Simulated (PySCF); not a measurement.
Gas-phase reaction: 2 CH2CF2 + 2 SiH3F → CH3SiF3 + (CH3)2Si + CHF3

Energies from PySCF, thermal terms from the rigid-rotor harmonic-oscillator model, ideal gas at 1 bar. † marks an energy on the PBE0/def2-TZVP geometry and frequencies; other levels use their own. CCSD(T) freezes the core. All species are closed-shell singlets. No R ln 2 is added for the mirror-image form of (CH3)2Si. (CH3)2Si: computed as isolated molecules; such fragments, hydroxides, amides, oligomers or adducts are transient or little studied in the gas. CCSD(T) isn't extrapolated to the basis-set limit; its ΔH°(298 K) is -361.3 kJ in def2-SVP and -407.2 kJ in def2-TZVPP. The harmonic model lacks anharmonicity and excited electronic states, which grow with temperature; levels with a mode under 35 cm⁻¹ are left out. Internal rotation in CH3SiF3, (CH3)2Si is treated as a harmonic vibration of one conformer, which makes the entropy rough.

| level | ΔE electronic, kJ | ΔH°(298 K), kJ | ΔS°(298 K), J/K | ΔG°(1000 K), kJ |
|---|---|---|---|---|
| BLYP/def2-TZVP† | -372 | -334 | -134 | -204 |
| CCSD(T)/def2-TZVPP† | -445 | -407 | -134 | -277 |
| PBE/def2-SVP | -380 | -343 | -131 | -216 |
| PBE/def2-TZVP† | -410 | -372 | -134 | -242 |
| PBE0/def2-SVP† | -409 | -371 | -134 | -241 |
| r2SCAN/def2-TZVP† | -430 | -392 | -134 | -262 |
| LDA/def2-TZVP† | -450 | -412 | -134 | -282 |
ΔH° is lowest at LDA/def2-TZVP† and highest at BLYP/def2-TZVP†. No reference value is set beside these.
